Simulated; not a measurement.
# Nudged elastic band run: H6N3P

Input file:

```yaml
crystal:
  periodic: [false, false, false]
  atoms:
    - { symbol: "N", position_ang: [-1.063352, -0.129729, -1.134955] }
    - { symbol: P, position_ang: [0.576487, -0.091835, -0.589984] }
    - { symbol: "N", position_ang: [0.266271, -1.259838, 0.690704] }
    - { symbol: "N", position_ang: [0.870285, 1.187728, 0.534645] }
    - { symbol: H, position_ang: [-1.254909, 0.40093, -1.989497] }
    - { symbol: H, position_ang: [-1.799193, -0.001359, -0.427322] }
    - { symbol: H, position_ang: [1.119912, -1.400343, 1.246423] }
    - { symbol: H, position_ang: [0.006433, -2.166013, 0.280168] }
    - { symbol: H, position_ang: [0.166858, 1.341881, 1.269725] }
    - { symbol: H, position_ang: [1.194209, 2.067478, 0.122993] }
basis:
  gaussian: { orbitals: def2-SVP }
hamiltonian:
  xc: pbe
  dispersion: d4
neb:
  order_check: false
  images: 9
  f_tol: 0.05
  max_iterations: 56
  final_atoms:
    - { symbol: "N", position_ang: [-1.07747142, 0.23473957, -1.07636689] }
    - { symbol: P, position_ang: [0.55936138, -0.02392031, -0.59178597] }
    - { symbol: "N", position_ang: [0.22584374, -1.24644251, 0.64385705] }
    - { symbol: "N", position_ang: [0.93838134, 1.17407021, 0.59141431] }
    - { symbol: H, position_ang: [-1.29787796, 0.00410636, -2.04832745] }
    - { symbol: H, position_ang: [-1.81096255, -0.07569074, -0.42515014] }
    - { symbol: H, position_ang: [1.05674568, -1.36844033, 1.23934952] }
    - { symbol: H, position_ang: [0.03735263, -2.15622507, 0.20150881] }
    - { symbol: H, position_ang: [0.20110478, 1.34746564, 1.28918831] }
    - { symbol: H, position_ang: [1.25052338, 2.05923717, 0.17921244] }
  initial_path:
    images:
      - { positions_ang: [[-1.063352, -0.129729, -1.134955], [0.576487, -0.091835, -0.589984], [0.266271, -1.259838, 0.690704], [0.870285, 1.187728, 0.534645], [-1.254909, 0.40093, -1.989497], [-1.799193, -0.001359, -0.427322], [1.119912, -1.400343, 1.246423], [0.006433, -2.166013, 0.280168], [0.166858, 1.341881, 1.269725], [1.194209, 2.067478, 0.122993]] }
      - { positions_ang: [[-1.04104525, -0.0840041, -1.11024616], [0.57010742, -0.10546306, -0.56796921], [0.25178933, -1.26158531, 0.69530628], [0.88698032, 1.18931789, 0.51551221], [-1.21808725, 0.43335809, -1.98473313], [-1.78622708, -0.04233775, -0.41859104], [1.11895748, -1.41961601, 1.24201032], [-0.00371671, -2.1592846, 0.28408204], [0.17506106, 1.33466463, 1.26336428], [1.12918169, 2.06385022, 0.08416441]] }
      - { positions_ang: [[-1.0187385, -0.0382792, -1.08553732], [0.56372784, -0.11909112, -0.54595441], [0.23730766, -1.26333261, 0.69990856], [0.90367563, 1.19090777, 0.49637943], [-1.1812655, 0.46578618, -1.97996927], [-1.77326117, -0.0833165, -0.40986008], [1.11800296, -1.43888903, 1.23759763], [-0.01386642, -2.1525562, 0.28799609], [0.18326412, 1.32744826, 1.25700356], [1.06415438, 2.06022244, 0.04533581]] }
      - { positions_ang: [[-0.99643176, 0.00744571, -1.06082847], [0.55734826, -0.13271918, -0.52393962], [0.22282599, -1.26507992, 0.70451084], [0.92037095, 1.19249766, 0.47724664], [-1.14444374, 0.49821428, -1.9752054], [-1.76029525, -0.12429524, -0.40112912], [1.11704844, -1.45816204, 1.23318495], [-0.02401613, -2.1458278, 0.29191013], [0.19146717, 1.32023189, 1.25064284], [0.99912707, 2.05659465, 0.00650722]] }
      - { positions_ang: [[-0.97412501, 0.05317061, -1.03611963], [0.55096867, -0.14634723, -0.50192483], [0.20834432, -1.26682723, 0.70911312], [0.93706626, 1.19408754, 0.45811386], [-1.10762199, 0.53064237, -1.97044154], [-1.74732934, -0.16527399, -0.39239817], [1.11609392, -1.47743506, 1.22877227], [-0.03416584, -2.1390994, 0.29582417], [0.19967023, 1.31301552, 1.24428212], [0.93409976, 2.05296687, -0.03232138]] }
      - { positions_ang: [[-0.95181826, 0.09889551, -1.01141079], [0.54458909, -0.15997529, -0.47991003], [0.19386265, -1.26857453, 0.7137154], [0.95376158, 1.19567743, 0.43898107], [-1.07080024, 0.56307046, -1.96567767], [-1.73436342, -0.20625274, -0.38366721], [1.1151394, -1.49670807, 1.22435958], [-0.04431555, -2.132371, 0.29973821], [0.20787329, 1.30579915, 1.23792141], [0.86907246, 2.04933909, -0.07114997]] }
      - { positions_ang: [[-0.97694889, 0.12606432, -1.02440201], [0.54754355, -0.1327643, -0.50228522], [0.20025887, -1.26414813, 0.69974373], [0.95068553, 1.19135598, 0.46946772], [-1.11621578, 0.45127764, -1.98220763], [-1.74968325, -0.18014034, -0.39196379], [1.10346066, -1.47105452, 1.22735757], [-0.02798191, -2.13714182, 0.28009233], [0.20651959, 1.31413245, 1.24817479], [0.94536264, 2.05131871, -0.02107749]] }
      - { positions_ang: [[-1.00207952, 0.15323313, -1.03739323], [0.55049801, -0.1055533, -0.52466041], [0.20665508, -1.25972172, 0.68577206], [0.94760948, 1.18703454, 0.49995437], [-1.16163133, 0.33948482, -1.99873758], [-1.76500307, -0.15402794, -0.40026038], [1.09178191, -1.44540097, 1.23035556], [-0.01164828, -2.14191263, 0.26044645], [0.20516588, 1.32246575, 1.25842817], [1.02165282, 2.05329832, 0.02899499]] }
      - { positions_ang: [[-1.02721015, 0.18040195, -1.05038445], [0.55345246, -0.0783423, -0.5470356], [0.2130513, -1.25529532, 0.67180039], [0.94453344, 1.1827131, 0.53044102], [-1.20704687, 0.227692, -2.01526754], [-1.7803229, -0.12791554, -0.40855697], [1.08010317, -1.41974743, 1.23335355], [0.00468536, -2.14668344, 0.24080057], [0.20381218, 1.33079904, 1.26868155], [1.09794301, 2.05527794, 0.07906748]] }
      - { positions_ang: [[-1.05234078, 0.20757076, -1.06337567], [0.55640692, -0.05113131, -0.56941079], [0.21944752, -1.25086891, 0.65782872], [0.94145739, 1.17839166, 0.56092766], [-1.25246242, 0.11589918, -2.03179749], [-1.79564272, -0.10180314, -0.41685355], [1.06842443, -1.39409388, 1.23635153], [0.02101899, -2.15145426, 0.22115469], [0.20245848, 1.33913234, 1.27893493], [1.17423319, 2.05725756, 0.12913996]] }
      - { positions_ang: [[-1.07747142, 0.23473957, -1.07636689], [0.55936138, -0.02392031, -0.59178597], [0.22584374, -1.24644251, 0.64385705], [0.93838134, 1.17407021, 0.59141431], [-1.29787796, 0.00410636, -2.04832745], [-1.81096255, -0.07569074, -0.42515014], [1.05674568, -1.36844033, 1.23934952], [0.03735263, -2.15622507, 0.20150881], [0.20110478, 1.34746564, 1.28918831], [1.25052338, 2.05923717, 0.17921244]] }
```

Run as:

```bash
$ dft run input.yaml --threads 1 --pin off --max-ram 2048MiB --backend cpu --events-out ev --progress --plain --runs-dir out
```

Output, in part (warnings, iteration lines, the closing report on the highest movable image, with atoms numbered from 0):

```
NEB end point (image 0): max|allowed force component| = 8.624e-3 eV/Å (the criterion of neb.relax_end_points is 1.000e-2)
NEB end point (image 10): max|allowed force component| = 6.085e-3 eV/Å (the criterion of neb.relax_end_points is 1.000e-2)
NEB iter   1: max|band force component| = 4.042e0 eV/Å  barrier→ = 0.9754 eV  barrier← = 0.9454 eV  Δτ_max = 0.1991 Å  (304 SCF iters)
NEB iter   2: max|band force component| = 1.853e0 eV/Å  barrier→ = 0.2592 eV  barrier← = 0.2291 eV  Δτ_max = 0.1974 Å  (261 SCF iters)
NEB iter   3: max|band force component| = 5.590e-1 eV/Å  barrier→ = 0.0499 eV  barrier← = 0.0199 eV  Δτ_max = 0.1052 Å  (261 SCF iters)
NEB iter   4: max|band force component| = 1.903e-1 eV/Å  barrier→ = 0.0405 eV  barrier← = 0.0105 eV  CI = image 6  Δτ_max = 0.0559 Å  (268 SCF iters)
NEB iter   5: max|band force component| = 9.707e-2 eV/Å  barrier→ = 0.0356 eV  barrier← = 0.0056 eV  CI = image 6  Δτ_max = 0.0207 Å  (273 SCF iters)
NEB iter   6: max|band force component| = 5.868e-2 eV/Å  barrier→ = 0.0351 eV  barrier← = 0.0050 eV  CI = image 6  Δτ_max = 0.0139 Å  (271 SCF iters)
NEB iter   7: max|band force component| = 4.684e-2 eV/Å  barrier→ = 0.0348 eV  barrier← = 0.0048 eV  CI = image 6  Δτ_max = 0.0000 Å  (530 SCF iters)
Total energy: -13841.23710142 eV, -508.6560815496 hartree
Atom 0 at    -1.068898     0.107600    -1.081219 Å, force     0.006244    -0.007385    -0.003676 eV/Å
Atom 1 at     0.563634    -0.042484    -0.587788 Å, force    -0.019140     0.013803     0.016263 eV/Å
Atom 2 at     0.244191    -1.247177     0.663336 Å, force     0.000031     0.002451     0.000535 eV/Å
Atom 3 at     0.934601     1.175372     0.585569 Å, force     0.000005    -0.002412    -0.017078 eV/Å
Atom 4 at    -1.304043     0.167775    -2.071113 Å, force     0.003556    -0.001351     0.003438 eV/Å
Atom 5 at    -1.848749    -0.091458    -0.446046 Å, force    -0.001066     0.004615    -0.004485 eV/Å
Atom 6 at     1.081828    -1.368931     1.248074 Å, force     0.003314    -0.003402    -0.000410 eV/Å
Atom 7 at     0.033920    -2.156753     0.231778 Å, force     0.001415    -0.004309    -0.000481 eV/Å
Atom 8 at     0.206371     1.345210     1.293536 Å, force     0.003221    -0.002851     0.001214 eV/Å
Atom 9 at     1.240145     2.059747     0.166773 Å, force     0.002420     0.000841     0.004679 eV/Å
Dipole moment:    -0.235781    -0.018186    -0.042151 e Å
```

The forces met the threshold. The top lies less than 8 meV above the higher end, about what the thresholds resolve: that end is a shoulder or a very shallow well. A vibrational analysis at the climbing image gives one clearly imaginary mode, 257i cm⁻¹: a first-order saddle point.

Final band (atoms are numbered from 1 in the order of the input):

```json
{"image": "0", "path coordinate (Å)": "0.00", "energy (eV)": "0.000", "height of N1 over the plane of its neighbours (Å)": "-0.27"}
{"image": "1", "path coordinate (Å)": "0.07", "energy (eV)": "0.002", "height of N1 over the plane of its neighbours (Å)": "-0.24"}
{"image": "2", "path coordinate (Å)": "0.14", "energy (eV)": "0.007", "height of N1 over the plane of its neighbours (Å)": "-0.19"}
{"image": "3", "path coordinate (Å)": "0.21", "energy (eV)": "0.016", "height of N1 over the plane of its neighbours (Å)": "-0.13"}
{"image": "4", "path coordinate (Å)": "0.28", "energy (eV)": "0.025", "height of N1 over the plane of its neighbours (Å)": "-0.06"}
{"image": "5", "path coordinate (Å)": "0.35", "energy (eV)": "0.032", "height of N1 over the plane of its neighbours (Å)": "0.02"}
{"image": "6", "path coordinate (Å)": "0.42", "energy (eV)": "0.035", "height of N1 over the plane of its neighbours (Å)": "0.09"}
{"image": "7", "path coordinate (Å)": "0.48", "energy (eV)": "0.034", "height of N1 over the plane of its neighbours (Å)": "0.15"}
{"image": "8", "path coordinate (Å)": "0.54", "energy (eV)": "0.032", "height of N1 over the plane of its neighbours (Å)": "0.19"}
{"image": "9", "path coordinate (Å)": "0.60", "energy (eV)": "0.031", "height of N1 over the plane of its neighbours (Å)": "0.24"}
{"image": "10", "path coordinate (Å)": "0.66", "energy (eV)": "0.030", "height of N1 over the plane of its neighbours (Å)": "0.27"}
```

Time of the run: 2.7 min on 1 CPU thread of a shared host.
